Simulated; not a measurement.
Reaction: C2H2BrF (1-bromo-1-fluoroethene, SMILES C=C(F)Br) → C2H2F (SMILES C=[C]F, doublet) + Br (doublet) (the Br-C bond breaks)
Each species at its own B3LYP-D3(BJ)/def2-TZVP minimum.

Property: bond dissociation energy (enthalpy at 298 K, B3LYP-D3(BJ) rigid-rotor harmonic-oscillator terms), in kcal/mol. UHF or UKS for unpaired electrons; spin-orbit terms are left out. Correlated methods leave the cores frozen (noble-gas shells, and filled d and f shells in the p block). No relativity. CBS(X,Y): correlation extrapolated as X^-3, Hartree-Fock from the larger set (Q,5: extrapolated as (X+1)exp(-9√X)). A bracket is a step between two methods taken in the basis named. Spin-orbit terms, left out, reach several kcal/mol for Br and I, and more for heavier atoms. The UHF reference of C2H2F (C=[C]F, doublet) is spin-contaminated (<S^2> up to 0.18 over the pure value in the sets run).

CCSD(T)/CBS(cc-pVQZ,cc-pV5Z) + [CCSDT(Q) - CCSD(T)]/cc-pVDZ gives 83.1 kcal/mol.

Task: What does PBE/def2-TZVPD give here, and how do the other levels compare?

Result: PBE gives 83.6 kcal/mol, 0.5 kcal/mol above it. Differences of the others: r2SCAN/def2-TZVPD -2.7; B3LYP/def2-TZVPD -6.3; PBE0/def2-TZVPD -2.0; CCSD(T)/CBS(cc-pVQZ,cc-pV5Z) 0.3 kcal/mol. Nearer than PBE: CCSD(T)/CBS(cc-pVQZ,cc-pV5Z).
